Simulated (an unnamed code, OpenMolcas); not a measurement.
## A small benchmark: atomisation enthalpy at 298 K

6 molecules; the atomisation enthalpy at 298 K in kJ/mol, computed less measured. Shapes, held fixed at every level: PBE0-D4/def2-TZVP. Thermal terms are harmonic and unscaled (PBE0-D4/def2-TZVP); the spin-orbit lowering of the free atoms is taken from their spectra. Programs: unnamed code, OpenMolcas 26.06. Measured values: Active Thermochemical Tables.

Levels: A = TPSS/def2-SVPD; B = CCSD/def2-TZVPP; C = CCSD(T)/CBS estimate.

| molecule | from tabulated heats | A | B | C |
| --- | --- | --- | --- | --- |
| CClF3 (SMILES FC(F)(F)Cl) | 1787 | +10 | -118 | -5 |
| CHCl2F (dichlorofluoromethane) | 1541 | +9 | -103 | -3 |
| C2HF3 (trifluoroethylene) | 2378 | +59 | -130 | +2 |
| C3H3 (cyclopropenyl radical) | 2318 | +67 | -117 | -11 |
| C2H4O (acetaldehyde) | 2720 | +34 | -117 | -6 |
| C2H6 (SMILES CC) | 2826 | +39 | -82 | -2 |

(1) Sum up the errors.

Answers

(1) 
```
               level                   kind  mean error  mean absolute error  worst case
      TPSS/def2-SVPD               meta-GGA       +36.3                 36.3        C3H3
     CCSD/def2-TZVPP  coupled cluster or CI      -111.2                111.2       C2HF3
CCSD(T)/CBS estimate  coupled cluster or CI        -4.2                  4.8        C3H3
```

On this set CCSD(T)/CBS estimate has the smallest mean absolute error and CCSD/def2-TZVPP the largest. TPSS/def2-SVPD is too high in 6 of 6; CCSD/def2-TZVPP is too low in 6 of 6; CCSD(T)/CBS estimate is too low in 5 of 6. The tabulated value of C2HF3 is in doubt (older tables, estimates, or at odds with other calculations) and kept here. Over the 5 molecules whose values aren't doubted the mean absolute errors are A 31.8; B 107.4; C 5.4. Correlated wave functions converge slowly with the basis. CCSD also lacks the triples, which bind further. Open shells run unrestricted. The CBS estimate extrapolates MP2 from def2-TZVPP and def2-QZVPP and adds CCSD(T) − MP2 in the triple-zeta set, cores frozen. The set is small.

Wall time of the runs, where recorded: CCSD(T)/def2-TZVPP single point in the unnamed code (6 runs, 5 to 8 atoms), 6 to 37 s each on 2 to 4 threads; PBE0-D4/def2-TZVP vibrational analysis in the unnamed code (6 runs, 5 to 8 atoms), 20 to 42 s each on 2 to 4 threads. They ran on various AMD EPYC, Arm Neoverse and Intel Xeon processors (where recorded). Some hosts were shared with other jobs. The unnamed code was a development build.
